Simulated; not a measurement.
Input file:

```yaml
crystal:
  periodic: [false, false, false]
  atoms:
    - {symbol: Ge, position_ang: [0.000000, 0.000000, 0.000000]}
    - {symbol: N, position_ang: [0.000000, 0.000000, 1.901100]}
basis:
  gaussian: {orbitals: cc-pVTZ}
total_charge: 1
magnetization: {spin_polarized: false}
hamiltonian: {pseudopotentials: {relativity: scalar}}
correlation: {method: ccsd_t, electrons: valence}
output: {forces: true}
```

```sh
$ dft run in.yaml --threads 1 --pin off --events-out ev --progress --plain --max-ram 2393MiB
```

Q: Roughly how long does this take on 1 thread of Arm Neoverse N1, shared host, and how much host memory?

A: 34 s wall and 0.2 GiB.

```
467 factors; integrals over basis functions are off by at most 1.5e-3 eV
mean field evaluation 1: about -58390.2777 eV, gradient 7.9e1 eV
mean field evaluation 2: about -58390.3383 eV, gradient 7.9e1 eV
mean field evaluation 4: about -58407.1635 eV, gradient 2.0e1 eV
mean field evaluation 8: about -58409.0960 eV, gradient 1.0e0 eV
mean field evaluation 16: about -58409.1176 eV, gradient 6.9e-6 eV
mean field evaluation 32: about -58411.1871 eV, gradient 2.2e-6 eV
mean field evaluation 64: about -58407.3943 eV, gradient 3.1e1 eV
mean field evaluation 96: about -58384.8502 eV, gradient 4.1e1 eV
mean field evaluation 128: about -58407.6984 eV, gradient 2.7e1 eV
mean field evaluation 160: about -58407.5848 eV, gradient 1.7e1 eV
...
mean field -58411.18714628 eV, -2146.5715351010 hartree, gradient 1.5e-6 eV, S^2 0.000000; 11 other end points of the search recorded, 0 dependent functions left out; unrestricted orbitals would lower it
...
determinant -58411.18714628 eV, -2146.5715351010 hartree, with singles and doubles -58419.76386045 eV, -2146.8867235335 hartree
determinant -58409.11764824 eV, -2146.4954824510 hartree, with singles and doubles -58418.82793600 eV, -2146.8523289443 hartree
determinant -58400.66882854 eV, -2146.1849940539 hartree, with singles and doubles -58409.20230051 eV, -2146.4985933644 hartree
...
unrestricted determinant -58412.95323130 eV, -2146.6364375287 hartree, S^2 1.0101
10 core orbitals not correlated: weight in the atoms' cores, before any rotation towards them, 1.000 or more for the frozen orbitals, at most 0.000 for the correlated occupied ones
reference -58411.18714628 eV, -2146.5715351010 hartree; 9, 9 occupied and 54, 54 virtual orbitals, 467 factors
second order -7.64359116 eV of doubles, -0.00000000 eV of singles
...
cycle   9  -8.52733645 eV  change    2.2e-4 eV  update   2.6e-4
cycle  10  -8.52718208 eV  change    1.5e-4 eV  update   1.3e-4
cycle  11  -8.52719455 eV  change   -1.2e-5 eV  update   6.4e-5
cycle  12  -8.52720380 eV  change   -9.2e-6 eV  update   3.1e-5
cycle  13  -8.52722698 eV  change   -2.3e-5 eV  update   1.3e-5
cycle  14  -8.52722746 eV  change   -4.8e-7 eV  update   5.4e-6
cycle  15  -8.52722864 eV  change   -1.2e-6 eV  update   2.8e-6
cycle  16  -8.52722973 eV  change   -1.1e-6 eV  update   1.4e-6
cycle  17  -8.52722933 eV  change    4.0e-7 eV  update   7.1e-7
perturbative correction -0.46555360 eV, -0.0171087791 hartree
the calculation of the forces begins
mean field evaluation 736: about -58411.1317 eV, gradient 6.2e-1 eV
Total energy: -58420.17992920 eV, -2146.9020137779 hartree
Relativity: scalar
Atom 0 at     0.000000     0.000000     0.000000 Å, force    -0.000000    -0.000000     0.465119 eV/Å
Atom 1 at     0.000000     0.000000     1.901100 Å, force     0.000000    -0.000000    -0.465120 eV/Å
Dipole moment:    -0.000000    -0.000000    -0.248285 e Å
```

Forces (eV/Å):
```
Ge   0.000  0.000  0.465
N    0.000  0.000 -0.465
```

The T1 diagnostic is 0.020.
